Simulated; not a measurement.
We consider BiOI (P4/nmm, No. 129), described by PBEsol (plane waves, PAW).

Settings: plane-wave cutoff 500 eV, 10×10×4 k mesh (along the axes of the cell as run), Fermi–Dirac smearing 0.05 eV, scalar-relativistic PAW data made under PBE.

Cell (relaxed at this level):

```
BiIO
1.0
    3.97559     0.00000     0.00000
    0.00000     3.97559     0.00000
    0.00000     0.00000     9.31177
Bi I O
2 2 2
Direct
  0.00000   0.50000   0.86822
  0.50000   0.00000   0.13178
  0.50000   0.00000   0.67229
  0.00000   0.50000   0.32771
  0.00000   0.00000   0.00000
  0.50000   0.50000   0.00000
```

Question: Give the computed band gap.

Answer: 
- band gap: 1.54 eV (on the SCF k mesh)

Note: the cell has widely spaced layers and the level no dispersion term, so their spacing and the moduli can rest on weak binding.

Spin–orbit coupling is not included; with these elements it can move the gap by several tenths of an eV or more.

Computing time: very roughly 4 core-minutes.
